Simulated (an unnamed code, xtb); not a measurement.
# Two structures of CHF2S−

Structure a: `F[C-](F)S`, a singlet. Structure b: a singlet given by its coordinates. Both are gas-phase species (loosely bound parts included), relaxed with PBE0-D3(BJ)/def2-SVPD; the shapes shown needn't be the lowest conformers.

a (Å):

```yaml
atoms:
  - { symbol: C, position_ang: [0.1551, -0.4417, -1.0828] }
  - { symbol: F, position_ang: [-0.3433, -1.2175, -0.0050] }
  - { symbol: F, position_ang: [1.3556, 0.0442, -0.5043] }
  - { symbol: S, position_ang: [-0.9675, 1.0336, -1.1741] }
  - { symbol: H, position_ang: [-0.9545, 1.5238, 0.1088] }
```

b (Å):

```xyz
5

C    -1.1192    1.3090   -0.1562
F    -2.2253    0.9336    0.6042
F     1.6212    0.9828    1.3290
S     0.1322    2.1019    0.4359
H    -1.1707    0.7652   -1.1076
```

Close contacts (Å): C1–F2 1.39, C1–S4 1.60, F3–S4 2.07, C1–H5 1.10.

Question: Estimate which is lower in electronic energy at CCSD(T)/def2-SVPD + ΔMP2/def2-TZVPPD, and by roughly how much.

Answer: The CCSD(T)/def2-SVPD + ΔMP2/def2-TZVPPD calculation puts structure b lower, by 15.9 kcal/mol.

The same difference at several levels:

```json
{"level": "GFN2-xTB", "geometry": "GFN2-xTB", "E(b) − E(a) (kcal/mol)": "−11.4", "departure from the last row (kcal/mol)": "+4.5", "job, with rough time for the two": "optimisation"}
{"level": "HF/STO-3G", "geometry": "GFN2-xTB", "E(b) − E(a) (kcal/mol)": "+69.2", "departure from the last row (kcal/mol)": "+85.0", "job, with rough time for the two": "single point, 0.22 s"}
{"level": "r2SCAN-D4/def2-SVPD", "geometry": "GFN2-xTB", "E(b) − E(a) (kcal/mol)": "−18.7", "departure from the last row (kcal/mol)": "−2.9", "job, with rough time for the two": "single point, 2.3 s"}
{"level": "PBE0-D3(BJ)/def2-SVPD", "geometry": "PBE0-D3(BJ)/def2-SVPD", "E(b) − E(a) (kcal/mol)": "−16.5", "departure from the last row (kcal/mol)": "−0.6", "job, with rough time for the two": "optimisation, 22 s"}
{"level": "HF/def2-SVPD", "geometry": "PBE0-D3(BJ)/def2-SVPD", "E(b) − E(a) (kcal/mol)": "−4.5", "departure from the last row (kcal/mol)": "+11.4", "job, with rough time for the two": "part of the CCSD(T) run"}
{"level": "MP2/def2-SVPD", "geometry": "PBE0-D3(BJ)/def2-SVPD", "E(b) − E(a) (kcal/mol)": "−22.1", "departure from the last row (kcal/mol)": "−6.2", "job, with rough time for the two": "part of the CCSD(T) run"}
{"level": "CCSD(T)/def2-SVPD", "geometry": "PBE0-D3(BJ)/def2-SVPD", "E(b) − E(a) (kcal/mol)": "−17.6", "departure from the last row (kcal/mol)": "−1.7", "job, with rough time for the two": "single point"}
{"level": "CCSD(T)/def2-SVPD + ΔMP2/def2-TZVPPD", "geometry": "PBE0-D3(BJ)/def2-SVPD", "E(b) − E(a) (kcal/mol)": "−15.9", "departure from the last row (kcal/mol)": "", "job, with rough time for the two": "single point, 23 s"}
```

HF/STO-3G puts the two in the other order. The largest departure from CCSD(T)/def2-SVPD + ΔMP2/def2-TZVPPD is that of HF/STO-3G, 85.0 kcal/mol. The last row adds to CCSD(T) the change of the MP2 difference between the two basis sets, here +1.7 kcal/mol.

With harmonic frequencies from PBE0-D3(BJ)/def2-SVPD (ideal gas, rigid rotor, one conformer each, 298.15 K, 1 atm): the zero-point term adds +2.0 kcal/mol; ΔH is −13.8 and ΔG −14.3 kcal/mol.

The T1 diagnostic of structure b is large, so the coupled-cluster value is less sure. The correlated steps freeze 8 core orbitals. Mirror images aren't counted in ΔG. Codes used: unnamed code, xtb 6.7.1; the last row on 1 thread of Intel(R) Xeon(R) 6975P-C (Granite Rapids) on a shared host.

Wall time of the runs with 5 atoms in the input: unnamed code (12 runs), 0.1 to 29 s each. They ran on one thread of Intel Xeon 6975P-C (Granite Rapids). The machines were shared, and the unnamed code was a development build.
